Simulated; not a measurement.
## One elementary step

Start structure (CH3FOS2, closed shell), relaxed at PBE0-D4/def2-TZVP:

H1  (-0.931, -0.658, 0.495)
O2  (-0.147, -0.202, 0.887)
C3  (0.557, 0.365, -0.062)
S4  (1.966, 1.201, 0.499)
S5  (0.217, 0.343, -1.678)
H6  (-1.429, -0.762, -1.284)
F7  (-2.014, -1.213, -0.661)
H8  (1.782, 0.925, 1.803)
(Å)

The step: CH₂OS₂ ([OH][C]([S])[SH]) + HF → CH₂OS₂ ([O][C]([SH])[SH]) + HF; bonds formed: H1–F7, S5–H6; bonds broken: H1–O2, H6–F7. Basis: def2-TZVPP and def2-QZVPP; cores frozen in the correlated methods. Extrapolation: Hartree–Fock as exp(−7.88 √X), correlation as X^−2.97. Energies below are by CCSD(T) at an estimated basis limit (MP2 extrapolated from triple and quadruple zeta, plus CCSD(T) − MP2 in triple zeta).

(1) What are the electronic barrier and the energy of the step, from the start structure to the end structure? (Judge from chemistry; the value comes from the calculation.)

The T1 diagnostic stays at or below 0.017.

Answers

(1) By the calculation: Barrier 0.486 eV; step energy -0.122 eV (downhill); reverse barrier, their difference, 0.608 eV. Barrier and step energy count from the start structure, the reverse barrier from the end structure.

The saddle point: One imaginary mode of 1241i cm⁻¹.
| pair | start (Å) | saddle (Å) | end (Å) |
| --- | --- | --- | --- |
| H1–F7 | 1.68 | 1.19 | 0.95 |
| S5–H6 | 2.02 | 1.54 | 1.35 |
| H1–O2 | 0.99 | 1.16 | 1.63 |
| H6–F7 | 0.97 | 1.25 | 2.08 |

Zero-point energy (harmonic, PBE0-D4): ZPE is 1.195 eV at the start and 1.035 eV at the saddle, so the barrier goes from 0.486 to 0.325 eV.

Labels in which every atom is bracketed show which atoms are joined, not bond orders.

For scale, one of the runs: CCSD(T)/def2-TZVPP, 219 basis functions (an equivalent command: `dft run in.yaml --threads 4`). The run took 110 s on 4 CPU threads (shared host), with 3.4 GiB of host memory at its peak.
